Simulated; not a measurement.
Rock-salt PbTe, treated with G0W0@HSE06 (plane waves, hard PAW, contour deformation).

The cell has the measured lattice parameters. Conventional cell: a = 6.4620 Å, b = 6.4620 Å, c = 6.4620 Å, α = 90.00°, β = 90.00°, γ = 90.00°.

The quasiparticle gap at Γ at a fixed k mesh 2×2×2:

```csv
response cutoff,value (eV)
"150 eV, 517 empty bands",5.670
"200 eV, 796 empty bands",5.683
"250 eV, 1112 empty bands",5.691
"300 eV, 1462 empty bands",5.697
```

**Question.** Taking the value to converge with the response cutoff E as E^(−3/2), extrapolate from the last two rows.

**Answer.** With y = y∞ + c/w and weights w = 3953 and 5196 for the last two rows, y∞ = (w2 y2 − w1 y1)/(w2 − w1) = (5196 × 5.697 − 3953 × 5.691)/1243 = 5.716 eV, which lies 0.019 beyond the last row. Successive pairs of rows give 5.707, 5.711, 5.716. The limit also hangs on the law assumed, so its last digits aren't firm.

The other settings are not extrapolated, so this is the limit in one setting alone. The 2×2×2 mesh is coarse, and the gaps are not converged in k.

The smallest gap on this mesh is 1.11 eV, away from Γ.

Spin–orbit coupling is not included; with these elements it can move the gap by several tenths of an eV or more.

Note: filled d or f shells below the valence bands can shift G0W0 gaps through exchange with them, which wasn't tested here. Note: GW on a hybrid start was not checked against another program.
